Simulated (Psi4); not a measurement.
# UBCCD/def2-SVP (Cholesky decomposition) run of SiH3 (silyl radical), part 2 of 2

Psi4 1.11. The steps go on from the part before.

**3. The singlet anion, same level**

input.inp reads:

```
memory 1600 mb

molecule geom {
  -1 1
  Si     0.206560    -0.018900    -0.115090
  H      0.587110     0.661780     1.105640
  H     -0.194960    -1.401590     0.043390
  H     -0.598710     0.758710    -1.033940
}

set {
  basis       def2-SVP
  reference   uhf
  scf_type    cd
  freeze_core true
}

energy_value, wavefunction = energy('bccd', return_wfn=True)
print_variables()
```

Run with:

```
$ psi4 -i input.inp -o input.out -n 1
```

input.out:

```text
Psi4 1.11 release

   => Loading Basis Set <=

    Name: DEF2-SVP
    Role: ORBITAL
    Keyword: BASIS

         ---------------------------------------------------------
                                   SCF
                              UHF Reference
                        1 Threads,   1525 MiB Core
         ---------------------------------------------------------

  ==> Geometry <==

    Molecular point group: c1
    Full point group: C1

    Geometry (in Angstrom), charge = -1, multiplicity = 1:

       Center              X                  Y                   Z               Mass
    ------------   -----------------  -----------------  -----------------  -----------------
         SI           0.026861115044    -0.002457760817    -0.014966332932    27.976926534650
         H            0.407411115044     0.678222239183     1.205763667068     1.007825032230
         H           -0.374658884956    -1.385147760817     0.143513667068     1.007825032230
         H           -0.778408884956     0.775152239183    -0.933816332932     1.007825032230

  Running in c1 symmetry.

  Rotational constants: A =      5.12191  B =      5.11559  C =      2.79067 [cm^-1]
  Rotational constants: A = 153551.12189  B = 153361.44320  C =  83662.19880 [MHz]
  Nuclear repulsion =   15.992868637046458

  Charge       = -1
  Multiplicity = 1
  Electrons    = 18
  Nalpha       = 9
  Nbeta        = 9

  ==> Algorithm <==

  SCF Algorithm Type is CD.
  DIIS enabled.
  MOM disabled.
  Fractional occupation disabled.
  Guess Type is SAD.
  Energy threshold   = 1.00e-08
  Density threshold  = 1.00e-08
  Integral threshold = 1.00e-12

  ==> Primary Basis <==

  Basis Set: DEF2-SVP
    Blend: DEF2-SVP
    Number of shells: 17
    Number of basis functions: 33
    Number of Cartesian functions: 34
    Spherical Harmonics?: true
    Max angular momentum: 2

  ==> Integral Setup <==

  ==> CDJK: Cholesky-decomposed J/K Matrices <==

    J tasked:                     Yes
    K tasked:                     Yes
    wK tasked:                     No
    Integrals threads:              1
    Memory [MiB]:                1144
    Algorithm:                   Core
    Integral Cache:              NONE
    Schwarz Cutoff:             1E-12
    Cholesky tolerance:      1.00E-04
    No. Cholesky vectors:         150

  Minimum eigenvalue in the overlap matrix is 2.3484982637E-02.
  Reciprocal condition number of the overlap matrix is 6.0916996036E-03.
    Using symmetric orthogonalization.

  ==> Pre-Iterations <==

  SCF Guess: Superposition of Atomic Densities via on-the-fly atomic UHF (no occupation information).

   -------------------------
    Irrep   Nso     Nmo
   -------------------------
     A         33      33
   -------------------------
    Total      33      33
   -------------------------

  ==> Iterations <==

                        Total Energy        Delta E     RMS |[F,P]|

   @UHF iter SAD:  -290.04070970910300   -2.90041e+02   0.00000e+00
   @UHF iter   1:  -290.45001159196772   -4.09302e-01   5.96192e-03 ADIIS/DIIS
   @UHF iter   2:  -290.48876900708052   -3.87574e-02   1.51181e-03 ADIIS/DIIS
   @UHF iter   3:  -290.49094459228360   -2.17559e-03   4.08994e-04 ADIIS/DIIS
   @UHF iter   4:  -290.49134232856505   -3.97736e-04   8.29230e-05 DIIS
   @UHF iter   5:  -290.49136294788792   -2.06193e-05   2.29578e-05 DIIS
   @UHF iter   6:  -290.49136486049429   -1.91261e-06   3.65900e-06 DIIS
   @UHF iter   7:  -290.49136491153649   -5.10422e-08   8.27539e-07 DIIS
   @UHF iter   8:  -290.49136491372133   -2.18483e-09   1.54445e-07 DIIS
   @UHF iter   9:  -290.49136491380420   -8.28777e-11   1.96568e-08 DIIS
   @UHF iter  10:  -290.49136491380528   -1.08002e-12   2.19560e-09 DIIS
  Energy and wave function converged.

  ==> Post-Iterations <==

   @Spin Contamination Metric:  -5.329070518E-15
   @S^2 Expected:                0.000000000E+00
   @S^2 Observed:               -5.329070518E-15
   @S   Expected:                0.000000000E+00
   @S   Observed:                0.000000000E+00

    Orbital Energies [Eh]
    ---------------------

    Alpha Occupied:

       1A    -68.456118     2A     -5.830756     3A     -3.941381
       4A     -3.941378     5A     -3.939681     6A     -0.450619
       7A     -0.246874     8A     -0.246802     9A      0.013556

    Alpha Virtual:

      10A      0.419251    11A      0.424067    12A      0.424176
      13A      0.512895    14A      0.680852    15A      0.680883
      16A      0.840070    17A      0.905835    18A      0.905895
[... 4 lines of this table left out ...]
      31A      2.519202    32A      2.788201    33A      2.788523

    Beta Occupied:

       1A    -68.456118     2A     -5.830756     3A     -3.941381
       4A     -3.941378     5A     -3.939681     6A     -0.450619
       7A     -0.246874     8A     -0.246802     9A      0.013556

    Beta Virtual:

      10A      0.419251    11A      0.424067    12A      0.424176
      13A      0.512895    14A      0.680852    15A      0.680883
      16A      0.840070    17A      0.905835    18A      0.905895
[... 4 lines of this table left out ...]
      31A      2.519202    32A      2.788201    33A      2.788523

    Final Occupation by Irrep:
              A
    DOCC [     9 ]
    SOCC [     0 ]
    NA   [     9 ]
    NB   [     9 ]

  @UHF Final Energy:  -290.49136491380528

   => Energetics <=

    Nuclear Repulsion Energy =             15.9928686370464579
    One-Electron Energy =                -438.8883599895497127
    Two-Electron Energy =                 132.4041264386979719
    Total Energy =                       -290.4913649138052847

[... 23 lines left out ...]
 Dipole Y            :         -0.0159392            0.0639069            0.0479677
[... 21 lines left out ...]
 OEINTS: Overlap, kinetic, potential, dipole, and quadrupole integrals
[... 111 lines left out ...]
	Nuclear Rep. energy          =     15.99286863704646
[... 1 line left out ...]
	One-electron energy          =    -19.01819935116912
[... 1 line left out ...]
	Two-electron (BB) energy     =      1.58566464898957
[... 1 line left out ...]
	Two-electron energy          =      8.57851484999447
[... 21 lines left out ...]
    R_Convergence   =     1.0e-07
[... 29 lines left out ...]
    Iterations converged.
[... 65 lines left out ...]
    Same-spin MP2 correlation energy          =   -0.017036558710719
[... 1 line left out ...]
    MP2 correlation energy                    =   -0.117487573908397
[... 2 lines left out ...]
    Opposite-spin CCSD correlation energy     =   -0.127030061395072
[... 1 line left out ...]
    Singles CCSD correlation energy           =   -0.000000000000000
[... 1 line left out ...]
      * CCSD total energy                     = -290.636480827698449
[... 83 lines left out ...]
	Frozen core energy     =   -296.04436480065317
[... 26 lines left out ...]
	SCF energy                   =   -290.49136491380528
[... 1 line left out ...]
	Two-electron (AA) energy     =      1.59762196728205
[... 1 line left out ...]
	Two-electron (AB) energy     =      5.43622864072600
[... 1 line left out ...]
	Reference energy             =   -290.48987035184444
[... 21 lines left out ...]
    E_Convergence   =     1.0e-06
[... 95 lines left out ...]
    Opposite-spin MP2 correlation energy      =   -0.101823354234336
[... 1 line left out ...]
    Singles MP2 correlation energy            =   -0.001131564686077
[... 1 line left out ...]
      * MP2 total energy                      = -290.610504577121617
[... 2 lines left out ...]
    Same-spin CCSD correlation energy         =   -0.018546720486890
[... 1 line left out ...]
    CCSD correlation energy                   =   -0.146504368542816
[... 3 lines left out ...]
Brueckner convergence check: False
[... 106 lines left out ...]
	Nuclear Rep. energy          =     15.99286863704646
[... 1 line left out ...]
	One-electron energy          =    -19.06157998427564
[... 1 line left out ...]
	Two-electron (BB) energy     =      1.59587528370356
[... 1 line left out ...]
	Two-electron energy          =      8.62304011587277
[... 21 lines left out ...]
    R_Convergence   =     1.0e-07
[... 31 lines left out ...]
    Iterations converged.
[... 65 lines left out ...]
    Same-spin MP2 correlation energy          =   -0.017648640746023
[... 1 line left out ...]
    MP2 correlation energy                    =   -0.120343811093349
[... 2 lines left out ...]
    Opposite-spin CCSD correlation energy     =   -0.127832193945962
[... 1 line left out ...]
    Singles CCSD correlation energy           =    0.000012725189058
[... 1 line left out ...]
      * CCSD total energy                     = -290.636392129241983
[... 83 lines left out ...]
	Frozen core energy     =   -296.04436480065317
[... 26 lines left out ...]
	SCF energy                   =   -290.63637472038727
[... 1 line left out ...]
	Two-electron (AA) energy     =      1.59616882033019
[... 1 line left out ...]
	Two-electron (AB) energy     =      5.43209376147768
[... 1 line left out ...]
	Reference energy             =   -290.49000998822316
[... 12 lines left out ...]
    Input parameters:
    -----------------
    Wave function   =     BCCD
    Reference wfn   =     UHF
    Brueckner       =     Yes
    Brueckner conv. =     5.0e-05
    Memory (Mbytes) =     1600.0
    Maxiter         =     50
    R_Convergence   =     1.0e-07
    E_Convergence   =     1.0e-06
    Restart         =     Yes
    DIIS            =     Yes
    AO Basis        =     NONE
    ABCD            =     NEW
    Cache Level     =     2
    Cache Type      =     LRU
    Print Level     =     1
    Num. of threads =     1
    # Amps to Print =     10
    Print MP2 Amps? =     No
    Analyze T2 Amps =     No
    Print Pair Ener =     No
    Local CC        =     No
    SCS-MP2         =     False
    SCSN-MP2        =     False
    SCS-CCSD        =     False

    Using old T1 amplitudes.
    Using old T2 amplitudes.
MP2 correlation energy -0.1203913814377127
                Solving CC Amplitude Equations
                ------------------------------
  Iter             Energy              RMS        T1Diag      D1Diag    New D1Diag    D2Diag
  ----     ---------------------    ---------   ----------  ----------  ----------   --------
     0        -0.146305787631031    0.000e+00    0.000272    0.000000    0.000000    0.000000
     1        -0.146378487290461    6.937e-03    0.000459    0.000000    0.000000    0.000000
     2        -0.146378448397870    1.527e-03    0.000147    0.000000    0.000000    0.000000
[... 7 lines of this table left out ...]
    10        -0.146379055254899    5.476e-08    0.000046    0.000000    0.000000    0.000000

    Iterations converged.

    Largest TIA Amplitudes:
              3   0         0.0000379009
              3   6        -0.0000316495
              0   3        -0.0000282410
              0   0         0.0000281951
              3   9        -0.0000246495
              2   4         0.0000229733
              1   5        -0.0000229533
              1   4        -0.0000201926
              2   5        -0.0000199747
              2   8         0.0000178606

    Largest Tia Amplitudes:
              3   0         0.0000379009
              3   6        -0.0000316495
              0   3        -0.0000282410
              0   0         0.0000281951
              3   9        -0.0000246495
              2   4         0.0000229733
              1   5        -0.0000229533
              1   4        -0.0000201926
              2   5        -0.0000199747
              2   8         0.0000178606

    Largest TIJAB Amplitudes:
      3   1   7   0        -0.0188956277
      3   2   8   0         0.0183112787
      3   0   6   3        -0.0140852078
      2   1   2   1        -0.0128170727
      3   1   2   0         0.0127746898
      3   2   1   0         0.0127583608
      3   1   9   7        -0.0112125022
      3   2   9   8         0.0111719054
      3   2   6   4         0.0092793849
      3   1   6   5        -0.0092741021

    Largest Tijab Amplitudes:
      3   1   7   0        -0.0188956277
      3   2   8   0         0.0183112787
      3   0   6   3        -0.0140852078
      2   1   2   1        -0.0128170727
      3   1   2   0         0.0127746898
      3   2   1   0         0.0127583608
      3   1   9   7        -0.0112125022
      3   2   9   8         0.0111719054
      3   2   6   4         0.0092793849
      3   1   6   5        -0.0092741021

    Largest TIjAb Amplitudes:
      3   3   0   0        -0.0607695876
      3   3   6   6        -0.0443743439
      3   3   1   1        -0.0356380273
      3   3   2   2        -0.0356250080
      3   3   3   3        -0.0316148040
      1   1   0   0        -0.0302105291
      2   2   0   0        -0.0289118942
      2   2   1   1        -0.0276749858
      3   3   8   8        -0.0272061047
      3   3   7   7        -0.0272060996

    SCF energy       (wfn)                    = -290.636392129241983
    Reference energy (file100)                = -290.490009988223164

    Opposite-spin MP2 correlation energy      =   -0.101768716188018
    Same-spin MP2 correlation energy          =   -0.017655028603175
    Singles MP2 correlation energy            =   -0.000967636646520
    MP2 correlation energy                    =   -0.120391381437713
      * MP2 total energy                      = -290.610401369660849

    Opposite-spin CCSD correlation energy     =   -0.127837826214308
    Same-spin CCSD correlation energy         =   -0.018539043189891
    Singles CCSD correlation energy           =   -0.000002185850700
    CCSD correlation energy                   =   -0.146379055254899
      * CCSD total energy                     = -290.636389043478061

    Brueckner orbitals converged.  Maximum T1 =  0.000037900929
Brueckner convergence check: True

  Variable Map:
  ----------------------------------------------------------------------------
  "BCCD CORRELATION ENERGY"               =>      -0.145024129673
  "BCCD TOTAL ENERGY"                     =>    -290.636389043478
  "BRUECKNER CONVERGED"                   =>       1.000000000000
  "CC D1 DIAGNOSTIC"                      =>       0.000000000000
  "CC D2 DIAGNOSTIC"                      =>       0.000000000000
  "CC NEW D1 DIAGNOSTIC"                  =>       0.000000000000
  "CC T1 DIAGNOSTIC"                      =>       0.000046104796
  "CCSD CORRELATION ENERGY"               =>      -0.145300162917
  "CCSD DOUBLES ENERGY"                   =>      -0.145300162917
  "CCSD ITERATIONS"                       =>      10.000000000000
  "CCSD OPPOSITE-SPIN CORRELATION ENERGY" =>      -0.127030061395
  "CCSD SAME-SPIN CORRELATION ENERGY"     =>      -0.018270101522
  "CCSD SINGLES ENERGY"                   =>      -0.000000000000
  "CCSD TOTAL ENERGY"                     =>    -290.636480827698
  "CURRENT CORRELATION ENERGY"            =>      -0.145024129673
  "CURRENT ENERGY"                        =>    -290.636389043478
  "CURRENT REFERENCE ENERGY"              =>    -290.491364913805
  "DD SOLVATION ENERGY"                   =>       0.000000000000
  "HF KINETIC ENERGY"                     =>     290.648641925969
  "HF POTENTIAL ENERGY"                   =>    -581.140006839775
  "HF TOTAL ENERGY"                       =>    -290.491364913805
  "HF VIRIAL RATIO"                       =>       1.999458875806
  "MP2 CORRELATION ENERGY"                =>      -0.117487573908
  "MP2 DOUBLES ENERGY"                    =>      -0.117487573908
  "MP2 OPPOSITE-SPIN CORRELATION ENERGY"  =>      -0.100451015198
  "MP2 SAME-SPIN CORRELATION ENERGY"      =>      -0.017036558711
  "MP2 SINGLES ENERGY"                    =>      -0.000000000000
  "MP2 TOTAL ENERGY"                      =>    -290.608668238690
  "NUCLEAR REPULSION ENERGY"              =>      15.992868637046
  "ONE-ELECTRON ENERGY"                   =>    -438.888359989550
  "PCM POLARIZATION ENERGY"               =>       0.000000000000
  "PE ENERGY"                             =>       0.000000000000
  "SCF ITERATION ENERGY"                  =>    -290.491364913805
  "SCF ITERATIONS"                        =>      10.000000000000
  "SCF TOTAL ENERGY"                      =>    -290.491364913805
  "TWO-ELECTRON ENERGY"                   =>     132.404126438698

  Array Variable Map:
  ----------------------------------------------------------------------------
  "CURRENT DIPOLE"                        =>      -0.523630453502 ... 0.292213987577 1 by 3
  "SCF DIPOLE"                            =>      -0.523630453502 ... 0.292213987577 1 by 3
  "SCF TOTAL ENERGIES"                    =>    -290.040709709103 ... -290.491364913805 1 by 11

    Psi4 run time: 0:00:10.73
```

Run time: 12 s. Hardware: 1 thread of Intel Xeon Platinum 8259CL at 2.50GHz (Skylake/Cascade Lake), shared host; peak memory 0.2 GiB.

**4. Summary of results**

This closing draws on all 2 parts.

Level: UBCCD/def2-SVP (Cholesky decomposition), 5 core orbitals frozen.

| quantity | value |
| --- | --- |
| doublet SiH3: total energy | -290.65056 Eh |
| doublet SiH3: HOMO energy (Hartree–Fock orbitals) (highest over α and β) | -8.61 eV |
| doublet SiH3: LUMO energy (Hartree–Fock orbitals) (lowest over α and β) | 1.71 eV |
| doublet SiH3: correlation energy (5 core orbitals frozen) | -119.6 mEh |
| doublet SiH3: ⟨S²⟩ of the reference determinant | 0.756 |
| singlet anion: total energy | -290.63639 Eh |
| singlet anion: HOMO energy (Hartree–Fock orbitals) | 0.37 eV |
| singlet anion: LUMO energy (Hartree–Fock orbitals) | 11.41 eV |
| singlet anion: HOMO–LUMO gap (to an unbound level, set by the basis) | 11.04 eV |
| singlet anion: correlation energy (5 core orbitals frozen) | -145.0 mEh |
| vertical electron affinity (to the singlet anion) | -0.386 eV |

The anion lies 0.39 eV (8.9 kcal/mol) above the neutral: the electron isn't bound at this level, and such a value depends on the basis. Without diffuse functions anions come out too high. The HOMO (singlet anion) lies at positive energy, 0.37 eV: the electron is unbound at this level or held by a compact basis; values depend on the basis.
